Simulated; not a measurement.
# SiHCl + CH₄: a complex and its separated parts

Aim: how far the complex at one end of a reaction step lies below its separated, relaxed parts, level by level.

The runs use an electronic-structure code, Gaussian basis; PBE0-D4/def2-TZVP structures, single points in def2-TZVPP, no counterpoise correction.

Levels: SPW92, PBE-D4, BLYP-D4, r2SCAN-D4, B97M-V, PBE0-D4, B3LYP-D4, r2SCAN0-D4, BHLYP-D4, CAM-B3LYP-D4, wB97X-V, wB97M-V, B2PLYP, PBE-QIDH, RPA on PBE, Hartree-Fock, MP2, CCSD, CCSD(T).

Correlated methods freeze the cores. B3LYP uses VWN-RPA correlation. B2PLYP carries no dispersion term here.

56 further runs of the same task are left out: 56 set aside as unsound or not needed.

### 1 The starting structure

The complex: 8 atoms, charge 0, spin multiplicity 1.

Atoms are counted from 1 here; the program's logs count them from 0.

Bond lengths: Si1–H4 1.527 Å, Si1–Cl5 2.085 Å, C2–H3 1.099 Å, C2–H6 1.089 Å, C2–H7 1.089 Å, C2–H8 1.089 Å. Angles: H4–Si1–Cl5 95.1°, H3–C2–H6 107.3°, H3–C2–H7 108.7°, H3–C2–H8 111.1°, H6–C2–H7 110.5°, H6–C2–H8 109.5°, H7–C2–H8 109.7°.

Coordinates:

```mol
CH5ClSi
  3D, bonds by distance, orders not assigned

  8  6  0  0  0  0  0  0  0  0999 V2000
   -1.0490    1.7259    0.0220 Si  0  0
    0.5411   -0.9270   -0.4785 C   0  0
    0.1521   -0.0906   -1.0763 H   0  0
   -1.8234    0.6445    0.7723 H   0  0
    0.1590    2.2464    1.6401 Cl  0  0
    1.5608   -1.1170   -0.8114 H   0  0
   -0.0862   -1.7999   -0.6512 H   0  0
    0.5457   -0.6823    0.5830 H   0  0
  1  4  8  0
  1  5  8  0
  2  3  8  0
  2  6  8  0
  2  7  8  0
  2  8  8  0
M  END
```

Its parts: SiHCl holds atoms 1, 4, 5; CH₄ holds atoms 2, 3, 6, 7, 8. Each part counts its atoms afresh in its own runs.

### 2 Relaxing SiHCl alone

relax-a/in.yaml reads:

```yaml
crystal:
  periodic: [false, false, false]
  atoms:
    - {symbol: Si, position_ang: [-1.048978, 1.725864, 0.022042]}
    - {symbol: H, position_ang: [-1.823394, 0.644492, 0.772341]}
    - {symbol: Cl, position_ang: [0.158962, 2.246436, 1.640129]}
basis:
  gaussian: {orbitals: def2-TZVP}
hamiltonian: {xc: pbe0, dispersion: d4}
relax: {f_tol: 0.005, max_steps: 200}
```

Launch:

```
> dft run in.yaml --threads 2 --pin off --events-out ev --progress --plain --max-ram 4352MiB
```

The runs that follow: Relaxing CH₄ alone; SPW92/def2-TZVPP; PBE-D4/def2-TZVPP; BLYP-D4/def2-TZVPP; r2SCAN-D4/def2-TZVPP; B97M-V/def2-TZVPP; PBE0-D4/def2-TZVPP; B3LYP-D4/def2-TZVPP; r2SCAN0-D4/def2-TZVPP; BHLYP-D4/def2-TZVPP; CAM-B3LYP-D4/def2-TZVPP; wB97X-V/def2-TZVPP; wB97M-V/def2-TZVPP; B2PLYP/def2-TZVPP; PBE-QIDH/def2-TZVPP; RPA on PBE/def2-TZVPP; CCSD(T)/def2-TZVPP; Vibrations of SiHCl; Vibrations of CH₄.

Before running it: what results should come out? Wanted: complex less parts, CCSD(T)/def2-TZVPP; with zero-point energy; largest T1 diagnostic.

**Answer**, as computed:

```
                              quantity        value
complex less parts, CCSD(T)/def2-TZVPP  -4.1 kJ/mol
                with zero-point energy   -0.0 kJ/mol
                 largest T1 diagnostic        0.013
```

In words: At CCSD(T) the complex lies 4.1 kJ/mol below its parts. The functionals run from PBE-QIDH, off by -1.5 kJ/mol, to SPW92, off by -17.8 kJ/mol, against CCSD(T). Mean unsigned error by rung: LDA 17.8, GGA 6.2, meta-GGA 4.3, hybrid 4.4, range-separated hybrid 2.9, double hybrid 2.3 kJ/mol. PBE-D4 gives a relative energy 8.1 kJ/mol too low, an error of 198 % of the reference. No counterpoise was applied, and triple zeta lacks some correlation, so the CCSD(T) reference has a basis error of its own, and close matches with it are partly luck. The restricted Hartree–Fock reference is unstable towards an unrestricted one at one or more of these structures.

Timing: 122 of the runs behind this (inputs of 3 to 8 atoms) needed 0.1 to 74 s of wall time each (median 2 s), on 2 threads of Arm Neoverse V1. Among them: PBE-D4/def2-TZVPP (5 runs), 0.35 to 1.9 s each; B3LYP-D4/def2-TZVPP (5 runs), 0.4 to 2.9 s each; PBE0-D4/def2-TZVPP (5 runs), 0.35 to 2.7 s each; r2SCAN0-D4/def2-TZVPP (5 runs), 0.75 to 4.6 s each; B97M-V/def2-TZVPP (5 runs), 1.6 to 9.5 s each; PBE0-D4/def2-TZVP vibrational analysis (5 runs), 6 to 74 s each. This isn't a like-for-like benchmark. The hosts were shared, and the program was a development build.
